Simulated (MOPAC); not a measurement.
MOPAC input (PM3):

```
PM3 FORCE THERMO(298,298) PRECISE LET UHF MS=0.5 GEO-OK AUX(PRECISION=9) THREADS=1
CCl3

C    -0.00023253 1    0.00002558 1    0.01675695 1
Cl   -0.01018983 1    1.63960113 1    0.01164816 1
Cl    1.42449809 1   -0.81103099 1    0.03877705 1
Cl   -1.41499537 1   -0.82839960 1    0.00006733 1
```

From the last part of the output:

```
    Cl    4   2.377531   0.911222   0.911199   3.719075

          HEAT OF FORMATION =      -1.448381 KCALS/MOLE

          ZERO POINT ENERGY       4.142 KCAL/MOL

           NORMAL COORDINATE ANALYSIS (Total motion = 1 Angstrom)

   Root No.       1         2         3         4         5         6

                 1 A2"     1 E'      1 E'      1 A1'     2 E'      2 E'

                 243.6     267.3     267.3     494.9     812.0     812.0

           1   -0.0000   -0.0889   -0.1985   -0.0000    0.6933    0.0782
           2   -0.0001   -0.1986    0.0889   -0.0000   -0.0764    0.7097
           3    0.7469   -0.0000   -0.0000   -0.0000    0.0000    0.0001
           4    0.0000   -0.0963   -0.2151    0.3333   -0.1511   -0.0170
           5    0.0000    0.2600   -0.1163   -0.0000    0.0006   -0.0056
           6   -0.0843    0.0000   -0.0000    0.0000    0.0000   -0.0000
           7    0.0000    0.2689    0.0491   -0.1667   -0.0488    0.0599
           8    0.0000   -0.0043    0.2488    0.2887    0.0757   -0.1103
           9   -0.0844    0.0000    0.0000    0.0000   -0.0000   -0.0000
          10    0.0000   -0.1425    0.2333   -0.1667   -0.0349   -0.0693
          11    0.0000   -0.1884   -0.1626   -0.2887   -0.0504   -0.1245
          12   -0.0844   -0.0000   -0.0000   -0.0000   -0.0000   -0.0000

           MASS-WEIGHTED COORDINATE ANALYSIS (NORMAL COORDINATES)

   Root No.       1         2         3         4         5         6

                 1 A2"     1 E'      1 E'      1 A1'     2 E'      2 E'

                 243.6     267.3     267.3     494.9     812.0     812.0

           1   -0.0000   -0.0828   -0.2563   -0.0000    0.9028    0.1048
           2   -0.0001   -0.2563    0.0828   -0.0000   -0.1048    0.9028
           3    0.9479   -0.0000   -0.0000   -0.0000    0.0000    0.0001
           4    0.0000   -0.1542   -0.4770    0.5774   -0.3381   -0.0392
           5    0.0000    0.5764   -0.1863   -0.0000    0.0014   -0.0122
           6   -0.1839    0.0000   -0.0000    0.0000    0.0000   -0.0000
           7    0.0000    0.5574    0.1656   -0.2887   -0.1101    0.1302
           8    0.0000   -0.0662    0.5252    0.5000    0.1709   -0.2403
           9   -0.1839    0.0000    0.0001    0.0000   -0.0000   -0.0000
          10    0.0000   -0.3550    0.4605   -0.2887   -0.0773   -0.1520
          11    0.0000   -0.3611   -0.3871   -0.5000   -0.1113   -0.2730
          12   -0.1839   -0.0000   -0.0000   -0.0001   -0.0000   -0.0000

          DESCRIPTION OF VIBRATIONS

 VIBRATION          1    1A2"        ATOM PAIR     ENERGY CONTRIBUTION    RADIAL
 FREQUENCY           243.57         C 1 -- Cl4         +33.2% ( 93.2%)      0.0%
 TRANSITION DIPOLE   1.7869         C 1 -- Cl3         +33.2% ( 93.2%)      0.0%
 TRAVEL (Ang.)       0.1679         C 1 -- Cl2         +33.2% ( 93.2%)      0.0%
 REDUCED MASS        9.8188         Cl3 -- Cl4          +0.2% (  6.8%)      0.0%
 EFFECTIVE MASS     13.8250
 FORCE CONSTANT      0.3432

 VIBRATION          3    1E'         ATOM PAIR     ENERGY CONTRIBUTION    RADIAL
 FREQUENCY           267.29         Cl2 -- Cl3         +20.5% ( 94.7%)      4.4%
 TRANSITION DIPOLE   0.5027         Cl2 -- Cl4         +19.2% ( 91.8%)     55.1%
 TRAVEL (Ang.)       0.1557         Cl3 -- Cl4         +18.4% ( 89.7%)     90.5%
 REDUCED MASS       10.4066         C 1 -- Cl4         +17.5% ( 87.5%)      0.3%
 EFFECTIVE MASS     36.7607         C 1 -- Cl3         +13.6% ( 77.1%)      7.9%
 FORCE CONSTANT      0.4380         C 1 -- Cl2         +10.8% ( 68.9%)     40.2%

 VIBRATION          4    1A1'        ATOM PAIR     ENERGY CONTRIBUTION    RADIAL
 FREQUENCY           494.94         Cl3 -- Cl4         +23.5% ( 75.7%)    100.0%
 TRANSITION DIPOLE   0.0000         Cl2 -- Cl4         +23.5% ( 75.7%)    100.0%
 TRAVEL (Ang.)       0.1074         Cl2 -- Cl3         +23.5% ( 75.7%)    100.0%
 REDUCED MASS       11.8177         C 1 -- Cl2          +9.8% ( 48.9%)    100.0%
 EFFECTIVE MASS     35.4530
 FORCE CONSTANT      1.7057

 VIBRATION          6    2E'         ATOM PAIR     ENERGY CONTRIBUTION    RADIAL
 FREQUENCY           812.05         C 1 -- Cl4         +35.2% ( 93.2%)     90.8%
 TRANSITION DIPOLE   4.1050         C 1 -- Cl3         +33.5% ( 90.9%)     76.9%
 TRAVEL (Ang.)       0.0975         C 1 -- Cl2         +28.0% ( 83.2%)      2.4%
 REDUCED MASS        8.7305         Cl3 -- Cl4          +1.5% ( 19.2%)      1.3%
 EFFECTIVE MASS     15.2401
 FORCE CONSTANT      3.3920

      SYMMETRY NUMBER FOR POINT-GROUP D3h =  6

          SYSTEM IS A GROUND STATE

 CCl3

          MOLECULE IS NOT LINEAR

          THERE ARE  6 GENUINE VIBRATIONS IN THIS SYSTEM
          THIS THERMODYNAMICS CALCULATION IS LIMITED TO
          MOLECULES WHICH HAVE NO INTERNAL ROTATIONS

                    CALCULATED THERMODYNAMIC PROPERTIES
                                          *
   TEMP. (K)   PARTITION FUNCTION   H.O.F.    ENTHALPY  HEAT CAPACITY ENTROPY
                                   KCAL/MOL   CAL/MOLE    CAL/K/MOL  CAL/K/MOL

 298.00  VIB.     0.3154D+01                  1127.5893     7.7606     6.0665
         ROT.     0.3075D+05                   888.2803     2.9808    23.5161
         INT.     0.9699D+05                  2015.8696    10.7414    29.5825
         TRA.     0.1245D+28                  1480.4672     4.9680    40.2185
         TOT.                       -1.448    3496.3367    15.7095    69.8010

   *: NOTE: HEATS OF FORMATION ARE RELATIVE TO THE
            ELEMENTS IN THEIR STANDARD STATE AT 298K
              (=  Standard Enthalpy of Formation).

            Hvib:  Zero-point energy is not included.
                   frequencies of less than zero cm-1 are not included.
            Hrot = (3/2)RT
            Htra = (3/2)RT + pV = (5/2)RT

            Heat capacity is Cp, not Cv

          For more information, see: HTTP://OpenMOPAC.net/Manual/thermochemistry.html

           FORCE CONSTANT IN CARTESIAN COORDINATES (Millidynes/A)

    ATOM   CHEMICAL       X               Y               Z
   NUMBER   SYMBOL  FORCE CONSTANT  FORCE CONSTANT  FORCE CONSTANT

      1       C        3.891168        3.891168        0.377225
      2      Cl        3.676457        0.550640        0.043154
      3      Cl        1.332112        2.894985        0.043154
      4      Cl        1.332077        2.895021        0.043154

 **********************
 *                    *
 * JOB ENDED NORMALLY *
 *                    *
 **********************

 == MOPAC DONE ==
```
